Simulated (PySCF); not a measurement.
## Complexes of acetonitrile

Gas-phase complexes of acetonitrile, each in one structure from a short search with a few starts, optimised by PBE0-D3(BJ)/def2-SVPD or PBE0-D3(BJ)/def2-TZVPD; other ways of binding may lie lower. Energies in kcal/mol, CCSD(T) at its estimated basis limit, counterpoise-corrected (PySCF): interaction is complex less parts frozen as they stand in it. Contacts are written partner···acetonitrile; electrostatic, Pauli and orbital are terms of the uncorrected MP2 energy, whose rest is dispersion or correlation. The CCSD(T) estimate is Hartree-Fock/aug-cc-pVQZ, plus the MP2 correlation part extrapolated as X⁻³ from aug-cc-pVTZ and aug-cc-pVQZ, plus CCSD(T) less MP2 in aug-cc-pVDZ; noble-gas cores are frozen. It isn't the exact limit.

3 other partners are left out, for which the search missed the form known or expected to bind best.

Frequency runs check only 2 of the 8 structures; an imaginary mode is left, so that the point isn't a minimum, in the complex with chlorine (20i cm⁻¹).

(1) Order these partners of acetonitrile by interaction energy, strongest first: chlorine, hydrogen chloride, water, chloride, hydrogen fluoride, Al3+, ammonia, chlorine monofluoride.

Answers

(1) Al3+ (-282.0), chloride (-14.4), hydrogen fluoride (-9.2), chlorine monofluoride (-6.1), hydrogen chloride (-5.8), water (-4.9), ammonia (-4.2), chlorine (-2.5).
```json
{"partner": "Al3+", "contact": "Al···N", "distance (Å)": "1.70", "interaction": "-282.0", "electrostatic": "-148.1", "Pauli": "72.7", "orbital": "-214.9"}
{"partner": "chloride", "contact": "Cl···H", "distance (Å)": "2.25", "interaction": "-14.4", "electrostatic": "-18.8", "Pauli": "15.6", "orbital": "-8.2"}
{"partner": "hydrogen fluoride", "contact": "H···N", "distance (Å)": "1.75", "interaction": "-9.2", "electrostatic": "-14.3", "Pauli": "13.3", "orbital": "-6.6"}
{"partner": "chlorine monofluoride", "contact": "Cl···N", "distance (Å)": "2.40", "interaction": "-6.1", "electrostatic": "-15.9", "Pauli": "23.2", "orbital": "-9.2"}
{"partner": "hydrogen chloride", "contact": "H···N", "distance (Å)": "1.90", "interaction": "-5.8", "electrostatic": "-10.5", "Pauli": "12.2", "orbital": "-5.1"}
{"partner": "water", "contact": "H···N", "distance (Å)": "2.39", "interaction": "-4.9", "electrostatic": "-6.4", "Pauli": "4.8", "orbital": "-1.4"}
{"partner": "ammonia", "contact": "N···H", "distance (Å)": "2.56", "interaction": "-4.2", "electrostatic": "-5.7", "Pauli": "4.5", "orbital": "-1.2"}
{"partner": "chlorine", "contact": "Cl···N", "distance (Å)": "2.73", "interaction": "-2.5", "electrostatic": "-5.8", "Pauli": "9.8", "orbital": "-2.9"}
```

Multiply charged ions in the gas phase bind far more strongly than in solution.

Time and hardware: 10 timed runs behind this (inputs of 7 to 10 atoms) took 3.2 to 13 min of wall time each (median 5.5 min), on one thread of various AMD EPYC, Arm Neoverse and Intel Xeon processors. The hosts were shared with other jobs, which can slow a run.
